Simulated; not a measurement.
Input file:

```yaml
crystal:
  periodic: [false, false, false]
  atoms:
    - {symbol: Ge, position_ang: [-0.000016, -0.231006, 2.569331]}
    - {symbol: Si, position_ang: [0.000003, -0.477135, 0.238112]}
    - {symbol: Ge, position_ang: [-0.000017, -0.246797, -2.068221]}
    - {symbol: H, position_ang: [0.000031, 0.954938, -0.739221]}
basis:
  gaussian: {orbitals: cc-pVDZ}
total_charge: 1
magnetization: {spin_polarized: true, initial_magnetization: 4}
correlation: {method: ccsd_t, electrons: outside_noble_gas}
output: {forces: true}
```

```sh
$ dft run in.yaml --threads 1 --pin off --events-out ev --progress --plain --max-ram 2393MiB
```

The program prints:

```
886 factors; integrals over basis functions are off by at most 1.3e-3 eV
mean field evaluation 1: about -120812.3737 eV, gradient 7.9e0 eV
mean field evaluation 2: about -120812.3831 eV, gradient 7.9e0 eV
mean field evaluation 4: about -120813.3930 eV, gradient 1.7e0 eV
mean field evaluation 8: about -120813.5504 eV, gradient 2.1e-1 eV
mean field evaluation 16: about -120813.1870 eV, gradient 4.2e0 eV
mean field evaluation 32: about -120813.5579 eV, gradient 2.4e-3 eV
mean field evaluation 64: about -120811.8871 eV, gradient 1.2e-2 eV
mean field evaluation 96: about -120811.7851 eV, gradient 1.3e-2 eV
mean field evaluation 128: about -120810.9144 eV, gradient 2.1e-1 eV
mean field evaluation 160: about -120810.4815 eV, gradient 3.4e-1 eV
mean field -120813.55792261 eV, -4439.8163632853 hartree, gradient 5.7e-6 eV, S^2 6.073742; 7 other end points of the search recorded, 0 dependent functions left out
determinant -120813.55792261 eV, -4439.8163632853 hartree, with singles and doubles -120819.95586818 eV, -4440.0514834480 hartree
determinant -120811.88711520 eV, -4439.7549622454 hartree, with singles and doubles -120817.84394783 eV, -4439.9738718068 hartree
determinant -120811.78508212 eV, -4439.7512125988 hartree, with singles and doubles -120818.10648893 eV, -4439.9835200143 hartree
determinant -120811.13316901 eV, -4439.7272552338 hartree, with singles and doubles -120817.30115589 eV, -4439.9539245711 hartree
determinant -120810.93400034 eV, -4439.7199359203 hartree, with singles and doubles -120817.41267399 eV, -4439.9580227855 hartree
33 core orbitals not correlated: weight in the atoms' cores, before any rotation towards them, 1.000 or more for the frozen orbitals, at most 0.000 for the correlated occupied ones
reference -120813.55792261 eV, -4439.8163632853 hartree; 8, 4 occupied and 36, 40 virtual orbitals, 886 factors
second order -5.23552813 eV of doubles, -0.00000000 eV of singles
cycle   1  -6.39861728 eV  change   -6.7e-4 eV  update   3.7e-3
cycle   2  -6.40001844 eV  change   -1.4e-3 eV  update   2.9e-3
cycle   3  -6.40037762 eV  change   -3.6e-4 eV  update   1.6e-3
cycle   4  -6.40097344 eV  change   -6.0e-4 eV  update   7.3e-4
cycle   5  -6.40195122 eV  change   -9.8e-4 eV  update   2.6e-4
cycle   6  -6.40234004 eV  change   -3.9e-4 eV  update   1.3e-4
cycle   7  -6.40226221 eV  change    7.8e-5 eV  update   7.3e-5
cycle   8  -6.40222216 eV  change    4.0e-5 eV  update   3.4e-5
cycle   9  -6.40222400 eV  change   -1.8e-6 eV  update   1.7e-5
cycle  10  -6.40222609 eV  change   -2.1e-6 eV  update   6.2e-6
cycle  11  -6.40222581 eV  change    2.8e-7 eV  update   2.8e-6
cycle  12  -6.40222363 eV  change    2.2e-6 eV  update   1.5e-6
cycle  13  -6.40222317 eV  change    4.6e-7 eV  update   6.7e-7
cycle  14  -6.40222325 eV  change   -8.0e-8 eV  update   3.3e-7
cycle  15  -6.40222346 eV  change   -2.1e-7 eV  update   1.8e-7
perturbative correction -0.37028896 eV, -0.0136078681 hartree
the calculation of the forces begins
Total energy: -120820.33043503 eV, -4440.0652485260 hartree
Atom 0 at    -0.000016    -0.231006     2.569331 Å, force     0.000002     0.046524     0.474736 eV/Å
Atom 1 at     0.000003    -0.477135     0.238112 Å, force     0.000002    -0.082807     0.408605 eV/Å
Atom 2 at    -0.000017    -0.246797    -2.068221 Å, force    -0.000005     0.003409    -1.012395 eV/Å
Atom 3 at     0.000031     0.954938    -0.739221 Å, force     0.000000     0.032874     0.129054 eV/Å
Dipole moment:     0.000000     0.019167    -0.148001 e Å
```

Forces (eV/Å):
```
Ge   0.000  0.047  0.475
Si   0.000 -0.083  0.409
Ge   0.000  0.003 -1.012
H    0.000  0.033  0.129
```

Ran on 1 thread of Arm Neoverse V1, shared host: 34 s wall, 0.27 GiB peak host memory.
